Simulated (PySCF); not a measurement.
Compound: C4H9NO.
Z-matrix (Å and degrees, GFN2-xTB geometry), rows numbered from 1:
```
C 
C   1  1.5251
N   2  1.4452  1  111.75
C   3  1.3542  2  123.09  1  -113.48
C   4  1.5163  3  113.34  2   177.09
O   4  1.2112  3  122.96  2    -3.68
H   1  1.0887  2  110.71  3   -60.91
H   1  1.0872  2  110.23  3    59.39
H   1  1.0864  2  109.96  3   179.20
H   2  1.0920  1  110.47  3  -118.02
H   2  1.0958  1  110.05  3   121.64
H   3  1.0076  2  117.26  1    60.15
H   5  1.0879  4  110.12  3   -61.64
H   5  1.0877  4  110.13  3    58.38
H   5  1.0857  4  109.20  3   178.41
```

The geometry is computed with GFN2-xTB (gas phase).

Masses are those of the commonest isotopes; rigid-rotor values at the optimised geometry. The values belong to one conformer with, in the numbering `[CH3:1][CH2:2][NH:3][C:4]([CH3:5])=[O:6]`, C1–C2–N3–C4 -113°, C2–N3–C4–C5 177°.

(1) Give the principal moments of inertia and the rotational constants in MHz.

(2) What kind of rotor is it?

(3) Is it planar, by Δ = Ic − Ia − Ib?

(4) Give the other two planar moments, Paa and Pbb, and the rms extents of the mass along the axes.

(5) Give the coordinates in the principal-axis frame, origin at the centre of mass.

(6) List the rotational levels J(Ka,Kc) to J = 2 (K).

Results:

(1) Ia = 67.20, Ib = 243.91, Ic = 278.56 u·Å²; 505379 MHz·u·Å²/I gives A = 7520, B = 2072, C = 1814 MHz.

(2) A near-prolate asymmetric top: κ = (2 × 2072 − 7520 − 1814)/(7520 − 1814) = -0.91.

(3) Not planar: Δ = Ic − Ia − Ib = -32.55 u·Å². For a rigid frame Δ = −2 Σ m c², so Σ m c² = 16.28 u·Å² lies off the ab plane: 7.14 from hydrogen and 9.14 from heavier atoms. The atom farthest from that plane is 1.53 Å away.

(4) Paa = Σ m a² = (Ib + Ic − Ia)/2 = 227.63 and Pbb = Σ m b² = (Ia + Ic − Ib)/2 = 50.93 u·Å². With the mass M = 87.07 u, the rms extents √(P/M) along a, b and c are 1.62, 0.76, 0.43 Å.

(5) The sense of each axis is arbitrary; atoms in the order of the calculation.
```tsv
atom	mass (u)	a (Å)	b (Å)	c (Å)
C1	12.000	-2.465	-0.217	0.534
C2	12.000	-1.444	0.191	-0.523
N3	14.003	-0.192	-0.511	-0.356
C4	12.000	0.961	0.106	-0.005
C5	12.000	2.124	-0.850	0.175
O6	15.995	1.050	1.306	0.134
H7	1.008	-2.686	-1.280	0.465
H8	1.008	-2.082	-0.004	1.529
H9	1.008	-3.388	0.338	0.390
H10	1.008	-1.211	1.254	-0.439
H11	1.008	-1.840	-0.008	-1.525
H12	1.008	-0.215	-1.517	-0.416
H13	1.008	1.909	-1.554	0.976
H14	1.008	2.298	-1.405	-0.744
H15	1.008	3.016	-0.284	0.427
```

(6) Above 0(0,0), as E/k:
J = 1: 1(0,1) 0.187, 1(1,1) 0.448, 1(1,0) 0.460
J = 2: 2(0,2) 0.559, 2(1,2) 0.809, 2(1,1) 0.846, 2(2,1) 1.630, 2(2,0) 1.631
Those of J = 1 are B + C, A + C and A + B.

No GFN2-xTB frequencies stand behind this structure, so it isn't proved a minimum. Zero-point vibration and centrifugal distortion are left out.

Run time: the B3LYP/pcJ-1 indirect spin-spin coupling run behind this (15 atoms in its input) took 52 s of wall time on one thread (processor not recorded).
